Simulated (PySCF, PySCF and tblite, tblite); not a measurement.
# C₃H₇N₃: a scan of pyramidal angle

Aim: follow energy and NMR parameters of C₃H₇N₃ (`NC[C@H]1C=NN1`) along pyramidal angle.

Programs: PySCF 2.14.0 with density-fitted response routines of our own, and tblite 0.8.0. All values are computed, except where a source is named. Atoms count from 0 throughout.

## 1. The starting structure

13 atoms, charge 0, multiplicity 1; geometry from: force field or distance geometry start.

Bonds of the start (Å): C1–C2 1.52, C1–H8 1.08, C1–H9 1.09, C2–C3 1.50, C2–H10 1.09, C2–N5 1.45, C3–H11 1.08, C3–N4 1.29, N0–C1 1.48, N0–H6 1.02, N0–H7 1.02, N4–N5 1.38, N5–H12 1.02.

## 2. GFN2-xTB relaxation, start minimum

What the job is given:

```
{"job": {"xc": "GFN2-xTB", "basis": "xTB", "kind": "relax"}, "charge": 0, "multiplicity": 1}
N      1.964600    -0.205300    -0.357600
C      0.608700     0.166900    -0.835100
C     -0.339100     0.409000     0.329700
C     -1.802000     0.472200    -0.006200
N     -2.054400    -0.667100     0.552300
N     -0.759900    -0.805600     1.008200
H      2.331800     0.543300     0.229300
H      1.902600    -1.023600     0.242800
H      0.702200     1.063300    -1.437200
H      0.243800    -0.635000    -1.480100
H     -0.043200     1.200400     1.018600
H     -2.375400     1.216800    -0.545700
H     -0.384200    -1.734800     0.841500
```

On the command line:

```sh
OMP_NUM_THREADS=1 python ens_run.py task.json out
```

The driver reads the study from task.json and runs its stages one after another.

The log of the run:

```text
step      E/eV     max force
  0    -507.57161    1.600
  1    -507.63588    0.779
  2    -507.65916    0.350
  3    -507.67185    0.356
  4    -507.68417    0.325
  5    -507.69070    0.211
  6    -507.69415    0.168
  7    -507.69694    0.182
  8    -507.69949    0.142
  9    -507.70080    0.089
 10    -507.70146    0.073
 11    -507.70199    0.069
 12    -507.70242    0.054
 13    -507.70269    0.038
 14    -507.70288    0.031
 15    -507.70309    0.039
 16    -507.70334    0.058
 17    -507.70358    0.055
 18    -507.70377    0.032
 19    -507.70389    0.030
 20    -507.70398    0.024
 21    -507.70405    0.025
 22    -507.70410    0.024
 23    -507.70416    0.027
 24    -507.70424    0.030
 25    -507.70433    0.028
 26    -507.70442    0.029
 27    -507.70451    0.022
 28    -507.70460    0.024
 29    -507.70469    0.024
 30    -507.70477    0.028
 31    -507.70484    0.027
 32    -507.70489    0.016
 33    -507.70491    0.013
 34    -507.70493    0.013
 35    -507.70495    0.018
 36    -507.70498    0.018
 37    -507.70500    0.016
 38    -507.70502    0.010
 39    -507.70503    0.011
 40    -507.70505    0.013
 41    -507.70508    0.019
 42    -507.70511    0.019
 43    -507.70514    0.013
 44    -507.70517    0.014
 45    -507.70519    0.016
 46    -507.70522    0.015
 47    -507.70524    0.012
 48    -507.70526    0.013
 49    -507.70528    0.016
 50    -507.70531    0.017
 51    -507.70535    0.016
 52    -507.70537    0.012
 53    -507.70539    0.011
 54    -507.70541    0.012
 55    -507.70543    0.011
 56    -507.70544    0.009
 57    -507.70545    0.008
 58    -507.70546    0.007
 59    -507.70547    0.007
 60    -507.70547    0.005
 61    -507.70547    0.004
 62    -507.70547    0.005
 63    -507.70548    0.008
 64    -507.70548    0.007
 65    -507.70548    0.005
 66    -507.70549    0.005
 67    -507.70549    0.005
 68    -507.70549    0.006
 69    -507.70549    0.005
 70    -507.70550    0.003
 71    -507.70550    0.002
```

The energy fell by 0.134 eV, and the atoms moved 0.07 Å (root mean square).

## 3. Relaxed scan, pyramidal angle

What the job is given:

```
{"job": {"xc": "GFN2-xTB", "basis": "xTB", "coordinate": [["t", [12, 4, 2, 5], 0.3333333333333333], ["t", [4, 2, 12, 5], 0.3333333333333333], ["t", [2, 12, 4, 5], 0.3333333333333333]], "kind": "drive"}, "charge": 0, "multiplicity": 1}
N      1.981986    -0.169296    -0.371678
C      0.637112     0.144292    -0.799473
C     -0.361225     0.388479     0.338937
C     -1.803434     0.499628    -0.042374
N     -2.121708    -0.633141     0.492496
N     -0.843050    -0.826377     1.037974
H      2.377111     0.594654     0.165751
H      1.994462    -0.998780     0.211948
H      0.678067     1.044044    -1.419899
H      0.276656    -0.681512    -1.421327
H      0.022982     1.136399     1.040036
H     -2.422518     1.230341    -0.519710
H     -0.420828    -1.728246     0.847829
```

The log of the run:

```text
point  coordinate     E/eV
  0    -36.900     -507.70546
  1    -26.800     -507.65723
  2    -13.600     -507.56808
  3      0.000     -507.53381
  4     13.600     -507.57439
  5     26.800     -507.66407
  6     36.800     -507.70755
  7     45.000     -507.62547
```

The highest point is number 3, 4.0 kcal/mol above the first.

## 4. Relaxed scan, pyramidal angle

job is that of step 3.

The log of the run:

```text
point  coordinate     E/eV
  0    -45.100     -507.63090
```

## 5. Shieldings, coordinate held at 45: PBE0/pcSseg-1 in cyclohexane

What the job is given:

```
{"job": {"kind": "nmr", "xc": "PBE0", "basis": "pcSseg-1", "solvent": "cyclohexane", "every": 1, "pop": false}, "charge": 0, "multiplicity": 1}
N      2.005970    -0.154154    -0.471981
C      0.679508     0.259402    -0.869782
C     -0.344689     0.274127     0.272773
C     -1.790179     0.406350    -0.052331
N     -2.107224    -0.738605     0.441136
N     -0.753441    -1.100034     0.732124
H      2.368986     0.448902     0.259397
H      1.978288    -1.102741    -0.113763
H      0.738042     1.264482    -1.298302
H      0.330940    -0.430123    -1.642083
H     -0.000669     0.911335     1.093560
H     -2.406563     1.125591    -0.553314
H     -0.693329    -1.178858     1.746421
```

The log of the run:

```text
coarse grid: 10784 points
cycle   1  E = -282.2751462597  dE =  8.478e-01  |g| = 3.719e-01  |ddm| = 3.205e+00
cycle   2  E = -282.2725944744  dE =  2.552e-03  |g| = 4.046e-01  |ddm| = 7.389e-01
cycle   3  E = -282.3059826677  dE = -3.339e-02  |g| = 8.507e-02  |ddm| = 3.909e-01
cycle   4  E = -282.3071311226  dE = -1.148e-03  |g| = 4.201e-02  |ddm| = 7.687e-02
cycle   5  E = -282.3075145139  dE = -3.834e-04  |g| = 8.360e-03  |ddm| = 3.204e-02
cycle   6  E = -282.3075279561  dE = -1.344e-05  |g| = 2.944e-03  |ddm| = 9.134e-03
cycle   7  E = -282.3075298306  dE = -1.874e-06  |g| = 5.166e-04  |ddm| = 2.756e-03
final grid: 104208 points
cycle   8  E = -282.3373744946  dE = -3.480e-05  |g| = 7.981e-03  |ddm| = 2.835e-02
cycle   9  E = -282.3373703541  dE =  4.141e-06  |g| = 9.242e-03  |ddm| = 1.549e-02
cycle  10  E = -282.3373891405  dE = -1.879e-05  |g| = 1.450e-03  |ddm| = 7.854e-03
cycle  11  E = -282.3373895991  dE = -4.586e-07  |g| = 3.809e-04  |ddm| = 1.183e-03
cycle  12  E = -282.3373896278  dE = -2.871e-08  |g| = 1.002e-04  |ddm| = 3.029e-04
cycle  13  E = -282.3373896299  dE = -2.097e-09  |g| = 3.060e-05  |ddm| = 1.104e-04
cycle  14  E = -282.3373896301  dE = -1.852e-10  |g| = 8.094e-06  |ddm| = 2.918e-05
converged SCF energy = -282.3373896301

GIAO shielding tensors (ppm)
atom      isotropic    diamagn.    paramagn.     s11        s22        s33       span
  0 N      237.836     316.592     -78.756    204.505    243.545    265.457     60.952
  1 C      137.595     242.498    -104.903    119.421    139.363    154.002     34.581
  2 C      105.503     246.044    -140.541     79.618    113.720    123.172     43.554
  3 C        7.763     253.797    -246.034   -120.351     16.198    127.443    247.794
  4 N     -200.006     325.199    -525.206   -579.861   -130.291    110.133    689.994
  5 N      106.132     320.044    -213.913     21.637    134.876    161.882    140.245
  6 H       31.428      31.555      -0.127     25.079     28.275     40.929     15.850
  7 H       30.404      31.942      -1.538     23.607     28.376     39.230     15.622
  8 H       28.639      29.090      -0.451     23.848     28.365     33.703      9.856
  9 H       28.557      29.129      -0.572     24.147     28.322     33.201      9.054
 10 H       27.259      31.218      -3.958     24.487     27.802     29.489      5.002
 11 H       23.525      30.398      -6.873     21.200     24.327     25.047      3.847
 12 H       26.711      32.857      -6.145     24.239     26.327     29.569      5.330
```

It took 11 s on 1 thread of Arm Neoverse V1, shared host; peak memory 0.66 GiB.

Key values: HOMO -6.85 eV, LUMO -0.24 eV; dipole 3.33 D.

## 6. Shieldings, coordinate held at 0: PBE0/pcSseg-1 in cyclohexane

What the job is given:

```
{"job": {"kind": "nmr", "xc": "PBE0", "basis": "pcSseg-1", "solvent": "cyclohexane", "every": 1, "pop": false}, "charge": 0, "multiplicity": 1}
N      2.006318    -0.132620    -0.436688
C      0.654111     0.187465    -0.838988
C     -0.352580     0.335337     0.308835
C     -1.804768     0.503346    -0.057809
N     -2.142524    -0.634157     0.473374
N     -0.861200    -0.906859     0.871454
H      2.379774     0.581995     0.179008
H      2.035358    -1.018770     0.055197
H      0.678247     1.129687    -1.394007
H      0.306807    -0.600845    -1.511694
H      0.021365     1.030191     1.068787
H     -2.394234     1.228530    -0.572410
H     -0.511690    -1.701157     1.364963
```

The log of the run:

```text
coarse grid: 10784 points
cycle   1  E = -282.2664188734  dE =  9.538e-01  |g| = 3.542e-01  |ddm| = 3.241e+00
cycle   2  E = -282.2668425820  dE = -4.237e-04  |g| = 3.735e-01  |ddm| = 7.003e-01
cycle   3  E = -282.2958768357  dE = -2.903e-02  |g| = 5.472e-02  |ddm| = 3.575e-01
cycle   4  E = -282.2963837593  dE = -5.069e-04  |g| = 2.147e-02  |ddm| = 5.714e-02
cycle   5  E = -282.2964735295  dE = -8.977e-05  |g| = 9.196e-03  |ddm| = 2.429e-02
cycle   6  E = -282.2964899771  dE = -1.645e-05  |g| = 3.741e-03  |ddm| = 8.353e-03
cycle   7  E = -282.2964929882  dE = -3.011e-06  |g| = 2.517e-04  |ddm| = 3.006e-03
final grid: 104208 points
cycle   8  E = -282.3258527192  dE = -3.437e-05  |g| = 7.558e-03  |ddm| = 2.871e-02
cycle   9  E = -282.3258481607  dE =  4.559e-06  |g| = 9.001e-03  |ddm| = 1.498e-02
cycle  10  E = -282.3258656846  dE = -1.752e-05  |g| = 1.678e-03  |ddm| = 7.668e-03
cycle  11  E = -282.3258663394  dE = -6.548e-07  |g| = 3.489e-04  |ddm| = 1.467e-03
cycle  12  E = -282.3258663635  dE = -2.408e-08  |g| = 1.024e-04  |ddm| = 2.878e-04
cycle  13  E = -282.3258663656  dE = -2.136e-09  |g| = 3.231e-05  |ddm| = 1.082e-04
cycle  14  E = -282.3258663658  dE = -2.053e-10  |g| = 9.188e-06  |ddm| = 2.875e-05
converged SCF energy = -282.3258663658

GIAO shielding tensors (ppm)
atom      isotropic    diamagn.    paramagn.     s11        s22        s33       span
  0 N      234.668     316.453     -81.785    202.083    240.987    260.934     58.852
  1 C      136.565     242.151    -105.586    118.335    139.884    151.477     33.143
  2 C      101.979     244.576    -142.597     78.017    112.748    115.173     37.156
  3 C       33.315     254.786    -221.471    -80.959     48.248    132.657    213.616
  4 N     -182.607     323.618    -506.224   -560.774    -93.733    106.686    667.459
  5 N      114.807     323.986    -209.179     -2.578    154.304    192.695    195.273
  6 H       31.224      31.333      -0.109     24.756     28.203     40.712     15.955
  7 H       30.797      32.334      -1.537     24.163     28.843     39.384     15.221
  8 H       28.406      29.014      -0.608     22.994     28.717     33.507     10.512
  9 H       28.636      29.045      -0.409     23.973     28.730     33.204      9.230
 10 H       26.763      29.890      -3.127     24.347     26.789     29.154      4.806
 11 H       24.386      30.722      -6.336     22.836     24.663     25.657      2.821
 12 H       24.689      34.590      -9.900     22.085     24.143     27.840      5.755
```

It took 11 s on 1 thread of Arm Neoverse V1, shared host; peak memory 0.72 GiB.

This run: HOMO -6.10 eV, LUMO 0.12 eV; dipole 2.55 D.

## 7. Shieldings, coordinate held at -45.1: PBE0/pcSseg-1 in cyclohexane

What the job is given:

```
{"job": {"kind": "nmr", "xc": "PBE0", "basis": "pcSseg-1", "solvent": "cyclohexane", "every": 1, "pop": false}, "charge": 0, "multiplicity": 1}
N      1.981658    -0.177605    -0.360024
C      0.637902     0.136666    -0.789183
C     -0.358556     0.398664     0.346770
C     -1.797900     0.487737    -0.020767
N     -2.112586    -0.622034     0.548472
N     -0.806386    -0.820617     1.100788
H      2.383875     0.591493     0.164446
H      1.990654    -0.997640     0.237101
H      0.679819     1.029208    -1.420353
H      0.275650    -0.695626    -1.402778
H      0.021101     1.169318     1.025993
H     -2.421643     1.188629    -0.538753
H     -0.442322    -1.666916     0.663569
```

The log of the run:

```text
coarse grid: 10784 points
cycle   1  E = -282.2747246154  dE =  8.546e-01  |g| = 3.676e-01  |ddm| = 3.205e+00
cycle   2  E = -282.2730315730  dE =  1.693e-03  |g| = 3.957e-01  |ddm| = 7.153e-01
cycle   3  E = -282.3043813652  dE = -3.135e-02  |g| = 8.766e-02  |ddm| = 3.853e-01
cycle   4  E = -282.3056492990  dE = -1.268e-03  |g| = 4.104e-02  |ddm| = 7.704e-02
cycle   5  E = -282.3060132056  dE = -3.639e-04  |g| = 8.465e-03  |ddm| = 3.103e-02
cycle   6  E = -282.3060272720  dE = -1.407e-05  |g| = 2.693e-03  |ddm| = 9.122e-03
cycle   7  E = -282.3060288517  dE = -1.580e-06  |g| = 5.141e-04  |ddm| = 2.587e-03
final grid: 104208 points
cycle   8  E = -282.3356316694  dE = -3.877e-05  |g| = 7.891e-03  |ddm| = 3.127e-02
cycle   9  E = -282.3356284673  dE =  3.202e-06  |g| = 8.922e-03  |ddm| = 1.503e-02
cycle  10  E = -282.3356460610  dE = -1.759e-05  |g| = 1.383e-03  |ddm| = 7.497e-03
cycle  11  E = -282.3356464710  dE = -4.100e-07  |g| = 3.852e-04  |ddm| = 1.126e-03
cycle  12  E = -282.3356465003  dE = -2.932e-08  |g| = 1.024e-04  |ddm| = 3.085e-04
cycle  13  E = -282.3356465025  dE = -2.222e-09  |g| = 2.843e-05  |ddm| = 1.107e-04
cycle  14  E = -282.3356465027  dE = -1.694e-10  |g| = 5.108e-06  |ddm| = 2.842e-05
converged SCF energy = -282.3356465027

GIAO shielding tensors (ppm)
atom      isotropic    diamagn.    paramagn.     s11        s22        s33       span
  0 N      237.128     316.634     -79.506    205.734    241.126    264.524     58.790
  1 C      134.452     243.959    -109.507    116.272    136.466    150.616     34.344
  2 C      104.817     246.611    -141.794     90.122    105.468    118.862     28.740
  3 C        7.708     254.831    -247.123   -119.325     14.867    127.582    246.907
  4 N     -202.611     325.438    -528.049   -580.950   -135.317    108.433    689.383
  5 N       97.766     322.401    -224.635     15.018    120.708    157.572    142.554
  6 H       31.186      31.392      -0.207     24.681     27.882     40.993     16.312
  7 H       30.671      32.360      -1.689     23.771     29.108     39.134     15.363
  8 H       28.255      29.477      -1.222     23.353     28.170     33.241      9.888
  9 H       28.822      30.048      -1.226     24.338     28.701     33.426      9.088
 10 H       27.104      30.698      -3.594     25.329     27.156     28.826      3.498
 11 H       23.514      30.586      -7.073     20.984     24.022     25.535      4.550
 12 H       27.213      33.926      -6.713     24.926     28.177     28.536      3.610
```

Run time: 11 s. Hardware: 1 thread of Arm Neoverse V1, shared host; peak memory 0.72 GiB.

In short: HOMO -7.04 eV, LUMO -0.21 eV; dipole 2.78 D.

## 8. Shieldings, coordinate held at 26.8: PBE0/pcSseg-1 in cyclohexane

What the job is given:

```
{"job": {"kind": "nmr", "xc": "PBE0", "basis": "pcSseg-1", "solvent": "cyclohexane", "every": 1, "pop": false}, "charge": 0, "multiplicity": 1}
N      2.013071    -0.124429    -0.465172
C      0.665459     0.225504    -0.855139
C     -0.349754     0.299622     0.291502
C     -1.802720     0.477586    -0.049172
N     -2.146146    -0.655127     0.481438
N     -0.838612    -0.997268     0.776596
H      2.377564     0.532401     0.216956
H      2.034211    -1.051638    -0.055863
H      0.692422     1.201845    -1.348195
H      0.320274    -0.519387    -1.575511
H      0.007639     0.956278     1.091967
H     -2.383954     1.177765    -0.609961
H     -0.583519    -1.503008     1.609367
```

The log of the run:

```text
coarse grid: 10784 points
cycle   1  E = -282.2730490292  dE =  9.182e-01  |g| = 3.607e-01  |ddm| = 3.228e+00
cycle   2  E = -282.2728227525  dE =  2.263e-04  |g| = 3.825e-01  |ddm| = 7.189e-01
cycle   3  E = -282.3029340549  dE = -3.011e-02  |g| = 6.752e-02  |ddm| = 3.711e-01
cycle   4  E = -282.3036214489  dE = -6.874e-04  |g| = 3.442e-02  |ddm| = 6.913e-02
cycle   5  E = -282.3038763678  dE = -2.549e-04  |g| = 9.793e-03  |ddm| = 3.005e-02
cycle   6  E = -282.3038956919  dE = -1.932e-05  |g| = 3.125e-03  |ddm| = 9.604e-03
cycle   7  E = -282.3038977991  dE = -2.107e-06  |g| = 2.987e-04  |ddm| = 2.901e-03
final grid: 104208 points
cycle   8  E = -282.3334930428  dE = -3.421e-05  |g| = 7.699e-03  |ddm| = 2.757e-02
cycle   9  E = -282.3334889027  dE =  4.140e-06  |g| = 9.009e-03  |ddm| = 1.533e-02
cycle  10  E = -282.3335066108  dE = -1.771e-05  |g| = 1.546e-03  |ddm| = 7.773e-03
cycle  11  E = -282.3335071563  dE = -5.455e-07  |g| = 3.666e-04  |ddm| = 1.353e-03
cycle  12  E = -282.3335071830  dE = -2.677e-08  |g| = 1.023e-04  |ddm| = 2.893e-04
cycle  13  E = -282.3335071851  dE = -2.120e-09  |g| = 3.304e-05  |ddm| = 1.105e-04
cycle  14  E = -282.3335071854  dE = -2.132e-10  |g| = 9.321e-06  |ddm| = 2.921e-05
converged SCF energy = -282.3335071854

GIAO shielding tensors (ppm)
atom      isotropic    diamagn.    paramagn.     s11        s22        s33       span
  0 N      236.333     316.442     -80.109    202.755    243.284    262.959     60.205
  1 C      137.421     242.129    -104.708    118.815    140.261    153.187     34.372
  2 C      103.518     244.826    -141.308     73.954    114.263    122.337     48.384
  3 C       24.184     254.588    -230.405    -93.588     35.665    130.474    224.061
  4 N     -187.128     324.504    -511.632   -566.835   -106.603    112.055    678.890
  5 N      109.412     322.811    -213.399      2.686    150.096    175.453    172.766
  6 H       31.328      31.424      -0.097     24.908     28.327     40.747     15.839
  7 H       30.663      32.106      -1.442     23.993     28.566     39.432     15.440
  8 H       28.595      29.031      -0.436     23.407     28.724     33.653     10.246
  9 H       28.586      28.991      -0.404     24.062     28.592     33.105      9.043
 10 H       26.964      30.314      -3.350     24.366     27.154     29.372      5.006
 11 H       24.192      30.669      -6.477     22.457     24.650     25.469      3.011
 12 H       25.597      33.759      -8.161     22.920     24.922     28.950      6.030
```

Run time: 11 s. Hardware: 1 thread of Arm Neoverse V1, shared host; peak memory 0.73 GiB.

In short: HOMO -6.47 eV, LUMO -0.03 eV; dipole 2.84 D.

## 9. Shieldings, coordinate held at -26.8: PBE0/pcSseg-1 in cyclohexane

What the job is given:

```
{"job": {"kind": "nmr", "xc": "PBE0", "basis": "pcSseg-1", "solvent": "cyclohexane", "every": 1, "pop": false}, "charge": 0, "multiplicity": 1}
N      1.991911    -0.155700    -0.392595
C      0.644531     0.158136    -0.813749
C     -0.357254     0.375399     0.327239
C     -1.803500     0.505740    -0.058007
N     -2.127100    -0.634548     0.468515
N     -0.857794    -0.840252     0.979028
H      2.382940     0.598615     0.161187
H      2.009115    -0.997957     0.171952
H      0.680660     1.068884    -1.417908
H      0.289391    -0.659262    -1.448304
H      0.025208     1.104823     1.048417
H     -2.417228     1.249285    -0.518669
H     -0.433120    -1.751499     1.033991
```

The log of the run:

```text
coarse grid: 10784 points
cycle   1  E = -282.2723278690  dE =  9.228e-01  |g| = 3.581e-01  |ddm| = 3.228e+00
cycle   2  E = -282.2726295608  dE = -3.017e-04  |g| = 3.770e-01  |ddm| = 7.109e-01
cycle   3  E = -282.3015768975  dE = -2.895e-02  |g| = 6.881e-02  |ddm| = 3.659e-01
cycle   4  E = -282.3023175313  dE = -7.406e-04  |g| = 3.334e-02  |ddm| = 6.891e-02
cycle   5  E = -282.3025544279  dE = -2.369e-04  |g| = 1.003e-02  |ddm| = 2.941e-02
cycle   6  E = -282.3025749482  dE = -2.052e-05  |g| = 3.029e-03  |ddm| = 9.605e-03
cycle   7  E = -282.3025769273  dE = -1.979e-06  |g| = 3.090e-04  |ddm| = 2.803e-03
final grid: 104208 points
cycle   8  E = -282.3319902704  dE = -3.469e-05  |g| = 7.601e-03  |ddm| = 2.837e-02
cycle   9  E = -282.3319867899  dE =  3.480e-06  |g| = 8.750e-03  |ddm| = 1.481e-02
cycle  10  E = -282.3320035653  dE = -1.678e-05  |g| = 1.455e-03  |ddm| = 7.453e-03
cycle  11  E = -282.3320040446  dE = -4.793e-07  |g| = 3.667e-04  |ddm| = 1.279e-03
cycle  12  E = -282.3320040718  dE = -2.712e-08  |g| = 9.618e-05  |ddm| = 2.892e-04
cycle  13  E = -282.3320040736  dE = -1.883e-09  |g| = 3.132e-05  |ddm| = 1.046e-04
cycle  14  E = -282.3320040738  dE = -1.978e-10  |g| = 7.840e-06  |ddm| = 2.807e-05
converged SCF energy = -282.3320040738

GIAO shielding tensors (ppm)
atom      isotropic    diamagn.    paramagn.     s11        s22        s33       span
  0 N      234.783     316.612     -81.830    203.294    239.955    261.100     57.806
  1 C      135.666     242.844    -107.178    117.437    138.787    150.774     33.337
  2 C      102.211     245.448    -143.237     81.527    107.168    117.938     36.411
  3 C       24.413     254.740    -230.327    -93.299     35.421    131.118    224.417
  4 N     -189.584     324.596    -514.180   -569.277   -109.638    110.162    679.439
  5 N      109.060     323.722    -214.662      1.409    154.971    170.799    169.390
  6 H       31.159      31.368      -0.209     24.656     28.006     40.816     16.160
  7 H       30.807      32.507      -1.700     24.086     29.082     39.254     15.169
  8 H       28.258      29.209      -0.952     22.953     28.478     33.343     10.390
  9 H       28.750      29.528      -0.778     24.069     28.794     33.388      9.319
 10 H       26.898      30.223      -3.325     24.850     26.773     29.070      4.221
 11 H       24.167      30.683      -6.516     22.296     24.476     25.728      3.432
 12 H       25.668      34.363      -8.695     22.934     25.939     28.130      5.196
```

Wall time 11 s (1 thread of Arm Neoverse V1, shared host); peak memory 0.77 GiB.

Key values: HOMO -6.42 eV, LUMO -0.01 eV; dipole 2.45 D.

(Continued in part 2 of 3.)
